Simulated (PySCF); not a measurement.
# BNH4 (BH2(NH2)): B3LYP/STO-3G

Aim: the vertical ionisation energy of BNH4 (BH2(NH2)) at B3LYP/STO-3G, from 2 runs. The job is set up through a Python script.

The results are computed with PySCF 2.14.0.

6 further runs of the same task are left out: 6 set aside as unsound or not needed.

**1. The structure to begin with**

BNH4: 6 atoms, total charge 0, spin state singlet. SMILES: `[H]B([H])N`. The shape is that of a GFN2-xTB optimisation.

Bond lengths: B1–N4 1.378 Å, B1–H2 1.171 Å, B1–H3 1.171 Å, N4–H5 1.007 Å, N4–H6 1.007 Å. Angles: B1–N4–H5 123.8°, B1–N4–H6 123.7°, H2–B1–N4 118.8°, H3–B1–N4 119.0°, H5–N4–H6 112.5°, H2–B1–H3 122.1°.

**2. The energy at B3LYP/STO-3G**

calc.py

```python
from pyscf import gto, dft

molecule = gto.Mole()
molecule.atom = [
    ('B', (0.341950, 0.595150, 0.003650)),
    ('H', (1.330110, 0.674300, 0.627440)),
    ('H', (-0.078600, 1.496820, -0.614110)),
    ('N', (-0.345390, -0.598720, -0.003870)),
    ('H', (-1.199300, -0.750580, -0.515060)),
    ('H', (-0.048780, -1.416960, 0.501960)),
]
molecule.basis = 'sto-3g'
molecule.charge = 0
molecule.max_memory = 1860
molecule.verbose = 3
molecule.build()

mf = dft.RKS(molecule)
mf.xc = 'b3lyp'
mf.grids.level = 5
mf.conv_tol = 1e-10
mf.kernel()
if not mf.converged:
    mf = mf.newton().run(mf.mo_coeff, mf.mo_occ)

e_final = mf.e_tot
print(f'total energy: {e_final:.8f} hartree')
```

Started as:

```
$ OMP_NUM_THREADS=1 python calc.py
```

The log of the run:

```text
converged SCF energy = -80.9956316831085
total energy: -80.99563168 hartree
```

Run time: 1.9 s. Hardware: 1 thread of Arm Neoverse V2, shared host; peak memory 0.18 GiB.

**3. The doublet cation**

job.py

```python
from pyscf import gto, dft

mol = gto.Mole()
mol.atom = '''
B    0.341950   0.595150   0.003650
H    1.330110   0.674300   0.627440
H   -0.078600   1.496820  -0.614110
N   -0.345390  -0.598720  -0.003870
H   -1.199300  -0.750580  -0.515060
H   -0.048780  -1.416960   0.501960
'''
mol.charge = 1
mol.spin = 1
mol.verbose = 4
mol.max_memory = 1860
mol.basis = 'sto-3g'
mol.build()

mf = dft.UKS(mol)
mf.xc = 'b3lyp'
mf.conv_tol = 1e-10
mf.grids.level = 5
mf.kernel()
if not mf.converged:
    mf = mf.newton().run(mf.mo_coeff, mf.mo_occ)

e_final = mf.e_tot
print('E(%s) = %.9f' % ('B3LYP', e_final))
```

Started as:

```
$ OMP_NUM_THREADS=1 python job.py
```

The log of the run:

```text
PySCF version 2.14.0

[INPUT] num. atoms = 6
[INPUT] num. electrons = 15
[INPUT] charge = 1
[INPUT] spin (= nelec alpha-beta = 2S) = 1
[INPUT] symmetry False subgroup None
[INPUT] Mole.unit = angstrom
[INPUT] Symbol           X                Y                Z      unit          X                Y                Z       unit  Magmom
[INPUT]  1 B      0.341950000000   0.595150000000   0.003650000000 AA    0.646191848295   1.124670503035   0.006897500355 Bohr   0.0
[INPUT]  2 H      1.330110000000   0.674300000000   0.627440000000 AA    2.513543615545   1.274242325794   1.185689759597 Bohr   0.0
[INPUT]  3 H     -0.078600000000   1.496820000000  -0.614110000000 AA   -0.148532473391   2.828579857771  -1.160499710357 Bohr   0.0
[INPUT]  4 N     -0.345390000000  -0.598720000000  -0.003870000000 AA   -0.652692506164  -1.131416825300  -0.007313240102 Bohr   0.0
[INPUT]  5 H     -1.199300000000  -0.750580000000  -0.515060000000 AA   -2.266348541191  -1.418390634576  -0.973322337718 Bohr   0.0
[INPUT]  6 H     -0.048780000000  -1.416960000000   0.501960000000 AA   -0.092180840356  -2.677666329464   0.948566925487 Bohr   0.0

nuclear repulsion = 32.5354765797924
number of shells = 10
number of NR pGTOs = 42
number of NR cGTOs = 14
basis = sto-3g
ecp = {}

******** <class 'pyscf.dft.uks.UKS'> ********
method = UKS
initial guess = minao
damping factor = 0
level_shift factor = 0
DIIS = <class 'pyscf.scf.diis.CDIIS'>
diis_start_cycle = 1
diis_space = 8
diis_damp = 0
SCF conv_tol = 1e-10
SCF conv_tol_grad = None
SCF max_cycles = 50
direct_scf = True
direct_scf_tol = 1e-13
number electrons alpha = 8  beta = 7
XC library pyscf.dft.libxc version 7.0.0
    S. Lehtola, C. Steigemann, M. J.T. Oliveira, and M. A.L. Marques.,  SoftwareX 7, 1–5 (2018)
[... 90 lines left out ...]
converged SCF energy = -80.6221197775621  <S^2> = 0.75291098  2S+1 = 2.0029089
E(B3LYP) = -80.622119778
```

Run time: 6.6 s. Hardware: 1 thread of Arm Neoverse V2, shared host; peak memory 0.18 GiB.

**4. What came out**

Level: B3LYP/STO-3G.

| quantity | value |
| --- | --- |
| singlet BNH4: total energy | -80.99563 Eh |
| singlet BNH4: dipole moment | 2.22 D |
| singlet BNH4: HOMO energy | -6.32 eV |
| singlet BNH4: LUMO energy | 3.83 eV |
| singlet BNH4: HOMO–LUMO gap | 10.15 eV |
| doublet cation: total energy | -80.62212 Eh |
| doublet cation: HOMO energy (highest over α and β) | -15.83 eV |
| doublet cation: LUMO energy (lowest over α and β) | -13.97 eV |
| doublet cation: ⟨S²⟩ | 0.753 |
| vertical ionisation energy (to the doublet cation) | 10.164 eV |

Removing an electron at fixed nuclei costs 10.16 eV (234 kcal/mol). The negative HOMO energy of the first species, 6.32 eV, lies 3.85 eV below that difference. In a minimal basis such a difference can be off by several eV, whatever the method. Mulliken charges (singlet BNH4) run from -0.45 on N4 to +0.21 on H5. Mulliken charges (doublet cation) run from -0.20 on N4 to +0.37 on H5; they depend strongly on the basis.
